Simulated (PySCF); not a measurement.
Structure problem from calculated spectra and properties.

Formula: C4H7FO.

- XPS: C1s 290.7, C1s 290.9, C1s 292.2, C1s 292.7, O1s 538.7, F1s 693.0 eV [ΔSCF SCAN, pcX-2 on the ionised atom, pcseg-1 elsewhere, spin-free X2C]
- Dipole: 1.22 D [B3LYP/def2-SVPD]
- Rotational structure: rotational constants A, B, C: 9.274, 1.554, 1.425 GHz [GFN2-xTB]
- Couplings: largest of the computed one-bond spin–spin couplings (means over like bonds): 19F–13C -325.9, 13C–1H +205.7, 13C–1H +165.5, 13C–1H +148.6 (×2), 13C–1H +136.6 (×2), 13C–13C +93.2, 17O–1H -71.0, 13C–13C +42.5 Hz [B3LYP/pcJ-1, spin–dipole term left out for some pairs]
- UV, first state: lowest singlet excitation: 6.52 eV (190 nm, f = 0.001) [TDDFT B3LYP/def2-SVPD]
- NMR, other nuclei: isotropic shieldings of nuclei other than C and H, by class: 290 (1 O), 298 (1 F) ppm [GIAO PBE0/pcSseg-1]
- 13C NMR: chemical shifts (computed TMS as zero) by class: 159.1 (1 C), 113.8 (1 C), 68.8 (1 C), 33.1 (1 C) ppm [GIAO PBE0/pcSseg-1]
- UV, strongest line: among the 8 lowest singlet transitions: S6 at 7.60 eV (163 nm, f = 0.160) [TDDFT B3LYP/def2-SVPD]
- Polarisability: 56.6 au [B3LYP/def2-SVPD]

The electronic properties come from PySCF, for the isolated species, density fitting. Levels stand in brackets. Geometry: GFN2-xTB, one conformer, isolated molecule. Each NMR value is the plain mean over a class of atoms that symmetry, rotation or inversion makes alike.

Question: Propose a structure and show how it fits.

Answer: Numbering: `[OH:1][CH2:2][CH2:3]/[CH:4]=[CH:5]\[F:6]`. Its formula, C4H7FO, gives 1 degree of unsaturation: 0 rings and 1 π bond in the structure found. 4 carbons fall into 4 classes; from least to most shielded: vinylic C–F carbon [C5] (159.1 ppm), alkene CH carbon [C4] (113.8 ppm), carbinol carbon (C–OH) [C2] (68.8 ppm), allylic carbon [C3] (33.1 ppm). The other shieldings belong to: 290 ppm, alcohol oxygen [O1]; 298 ppm, vinyl fluorine [F6]. The couplings run between: -325.9 Hz, vinyl fluorine [F6] and vinylic C–F carbon [C5]; +205.7 Hz, vinylic C–F carbon [C5] and its hydrogen; +165.5 Hz, alkene CH carbon [C4] and its hydrogen; +148.6 Hz, carbinol carbon (C–OH) [C2] and its hydrogen (with 1 like pair); +136.6 Hz, allylic carbon [C3] and its hydrogen (with 1 like pair); +93.2 Hz, alkene CH carbon [C4] and vinylic C–F carbon [C5]; -71.0 Hz, alcohol oxygen [O1] and its hydrogen; +42.5 Hz, allylic carbon [C3] and alkene CH carbon [C4]. The core levels belong to: C1s 290.7 eV, alkene CH carbon [C4]; C1s 290.9 eV, allylic carbon [C3]; C1s 292.2 eV, carbinol carbon (C–OH) [C2]; C1s 292.7 eV, vinylic C–F carbon [C5]; O1s 538.7 eV, alcohol oxygen [O1]; F1s 693.0 eV, vinyl fluorine [F6]. The optimised geometry has point group C1 and is an asymmetric top. Structure: `OCC/C=C\F`. Computed isomers that give other values at the same levels: `CCO/C=C/F` (13C chemical shifts (computed TMS as zero) by class: 146.4 (1 C), 143.1 (1 C), 66.2 (1 C), 17.4 (1 C) ppm); `C=CCOCF` (13C chemical shifts (computed TMS as zero) by class: 144.9 (1 C), 122.2 (1 C), 107.5 (1 C), 76.7 (1 C) ppm); `C[C@@H](C=O)CF` (13C chemical shifts (computed TMS as zero) by class: 208.0 (1 C), 87.9 (1 C), 51.1 (1 C), 8.9 (1 C) ppm). The assignments are read from this structure; whether some other isomer fits the data as well wasn't checked.

Shape of the structure used: `[OH:1][CH2:2][CH2:3]/[CH:4]=[CH:5]\[F:6]`: O1–C2–C3–C4 -178°, C2–C3–C4–C5 -116°, H–O1–C2–C3 -60°.

Run times: 7 timed runs behind this (inputs of 13 atoms) took 10 to 73 s of wall time each (median 22 s), on one thread of Arm Neoverse N1 or Arm Neoverse V2 (where recorded). For example: PBE0/pcSseg-1 NMR shielding (4 runs), 10 to 22 s each; TDDFT B3LYP/def2-SVPD, 40 s; B3LYP/pcJ-1 indirect spin-spin coupling, 58 s. Each time covers all that its run computed. Some hosts were shared, so the times are rough.
